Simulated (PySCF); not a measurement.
# One shape, several levels: BH2F (SMILES [H]B([H])F)

Aim: a comparison of 6 runs (MP2/STO-6G, CCSDT/STO-6G, QCISD(T)/STO-6G, CISD/STO-6G, CCSD(T)/STO-6G, FCI/STO-6G) of BH2F. Input form: a Python script.

Program for the calculation: PySCF 2.14.0.

9 further runs of the same task are left out: 9 set aside as unsound or not needed.

## Step 1: The structure to begin with

The species is BH2F (4 atoms), meant as a singlet with charge 0. As SMILES, `[H]B([H])F`. The B1–H3 distance was set to 2.109 Å, away from the relaxed value. At this shape a bond of the SMILES string is far longer than usual.

Bond lengths: B1–F4 1.306 Å, B1–H2 1.171 Å. Angles: H2–B1–F4 117.3°.

## Step 2: The energy at MP2/STO-6G (run 1)

Input file calc.py:

```python
from pyscf import gto, mp

mol = gto.Mole()
mol.atom = '''
B      0.976183    -1.420212     0.031443
H      3.184196    -1.577381     0.059846
H     -1.092772     1.984553    -0.036755
F     -0.309076    -3.526501     0.036413
'''
mol.verbose = 3
mol.unit = 'bohr'
mol.basis = 'sto-6g'
mol.spin = 0
mol.max_memory = 1860
mol.build()

mf = mol.RHF()
mf.conv_tol = 1e-10
mf.kernel()
if not mf.converged:
    mf = mf.newton().run(mf.mo_coeff, mf.mo_occ)

pt = mp.MP2(mf, frozen=2).run()
energy = pt.e_tot
print(f'total energy: {energy:.8f} hartree')
```

Command:

```console
$ OMP_NUM_THREADS=1 python calc.py
```

Output:

```text
converged SCF energy = -124.579538903913
E(RMP2) = -124.675376006085  E_corr = -0.0958371021728808
E(SCS-RMP2) = -124.684347067982  E_corr = -0.104808164069182
total energy: -124.67537601 hartree
```

It took 0.66 s on 1 thread of Intel Xeon Platinum 8488C (Sapphire Rapids), shared host; peak memory 0.12 GiB.

## Step 3: The energy at CCSDT/STO-6G (run 2)

Input file mol.xyz:

```xyz
4
BFH2
B      0.516574    -0.751544     0.016639
H      1.685004    -0.834714     0.031669
H     -0.578270     1.050180    -0.019450
F     -0.163556    -1.866144     0.019269
```

Input file job.py:

```python
from pyscf import gto, scf, cc

mol = gto.M(
    atom='mol.xyz',
    charge=0,
    max_memory=1860,
    basis='sto-6g',
    verbose=4,
)

mf = scf.RHF(mol)
mf.conv_tol = 1e-10
mf.kernel()
if not mf.converged:
    mf = mf.newton().run(mf.mo_coeff, mf.mo_occ)

mycc = cc.CCSDT(mf, frozen=2)
mycc.kernel()
energy = mycc.e_tot
print('E = %.10f Eh' % energy)
```

Command:

```console
$ OMP_NUM_THREADS=1 python job.py
```

Output:

```text
PySCF version 2.14.0

[... 56 lines left out ...]
converged SCF energy = -124.579538904543
[... 16 lines left out ...]
WARN: A large `blksize` is being used, which may cause large memory consumption
[... 3 lines left out ...]
WARN: A large `blksize_oovv` is being used, which may cause large memory consumption
[... 3 lines left out ...]
WARN: A large `blksize_oooo` is being used, which may cause large memory consumption
[... 13 lines left out ...]
Init t2, MP2 energy = -124.675376004766  E_corr(MP2) -0.095837100223
[... 18 lines left out ...]
RCCSDT converged
[... 3 lines left out ...]
E = -124.7253287693 Eh
```

It took 0.89 s on 1 thread of Intel Xeon Platinum 8488C (Sapphire Rapids), shared host; peak memory 0.1 GiB.

Runs 3 to 5 aren't shown in full; the table further down has their settings and results.

## Step 4: The energy at FCI/STO-6G (run 6)

Input file input.py:

```python
from pyscf import gto, scf, mcscf

mol = gto.M(
    atom='B 0.516574 -0.751544 0.016639; H 1.685004 -0.834714 0.031669; H -0.578270 1.050180 -0.019450; F -0.163556 -1.866144 0.019269',
    verbose=4,
    max_memory=1860,
    basis='sto-6g',
    charge=0,
)

calc0 = scf.RHF(mol)
calc0.conv_tol = 1e-10
calc0.kernel()
if not calc0.converged:
    calc0 = calc0.newton().run(calc0.mo_coeff, calc0.mo_occ)

cas = mcscf.CASCI(calc0, calc0.mo_coeff.shape[-1] - 2, (mol.nelec[0] - 2, mol.nelec[1] - 2))  # full CI above the frozen core
cas.fix_spin_(ss=0.0)
cas.kernel()
e_tot = cas.e_tot
print('Final energy', e_tot)
```

Command:

```console
$ OMP_NUM_THREADS=1 python input.py
```

Output:

```text
PySCF version 2.14.0

[... 56 lines left out ...]
converged SCF energy = -124.579538904543
[... 1 line left out ...]
******** <class 'pyscf.mcscf.casci.CASCI'> ********
CAS (6e+6e, 10o), ncore = 2, nvir = 0
natorb = False
canonicalization = True
sorting_mo_energy = False
******** <class 'pyscf.fci.addons.SpinPenaltyFCISolver'> ********
max. cycles = 200
conv_tol = 1e-08
davidson only = True
linear dependence = 1e-12
level shift = 0.001
max iter space = 12
nroots = 1
pspace_size = 400
spin = None
Density matrix diagonal elements [1.9961266  1.98214121 1.98529572 1.9620554  1.97323052 1.75980899
 0.25314203 0.04353646 0.02478708 0.01987599]
CASCI converged
CASCI E = -124.725276910557  E(CI) = -41.1242440745615  S^2 = 0.0000000
Final energy -124.7252769105574
```

Run time: 1 s. Hardware: 1 thread of Intel Xeon Platinum 8488C (Sapphire Rapids), shared host; peak memory 0.13 GiB.

## Step 5: Overview of the runs

```
run            level  energy (Eh)  dipole moment (D) of the reference  HOMO energy (eV)  LUMO energy (eV)  wall time
  1       MP2/STO-6G  -124.675376                                0.93             -7.32              6.31     0.66 s
  2     CCSDT/STO-6G  -124.725329                                0.93             -7.32              6.31     0.89 s
  3  QCISD(T)/STO-6G  -124.725647                                0.93             -7.32              6.31      0.7 s
  4      CISD/STO-6G  -124.710289                                0.93             -7.32              6.31      0.6 s
  5   CCSD(T)/STO-6G  -124.724594                                0.93             -7.32              6.31     0.79 s
  6       FCI/STO-6G  -124.725277                                0.93             -7.32              6.31        1 s
```

## Step 6: What came out

```
                                          quantity          value
                               run 6: total energy  -124.72528 Eh
       run 6: dipole moment (Hartree–Fock density)         0.93 D
        run 6: HOMO energy (Hartree–Fock orbitals)       -7.32 eV
        run 6: LUMO energy (Hartree–Fock orbitals)        6.31 eV
      run 6: HOMO–LUMO gap (Hartree–Fock orbitals)       13.63 eV
run 6: correlation energy (2 core orbitals frozen)     -145.7 mEh
```

Against full CI in this basis: MP2 +49.9 mEh; CCSDT -0.1 mEh; QCISD(T) -0.4 mEh; CISD +15.0 mEh; CCSD(T) +0.7 mEh. In runs 1, 2, 3, 4, 5, 6 the basis is minimal, so the values are rough. All runs together took 4.7 s, the longest 1 s.
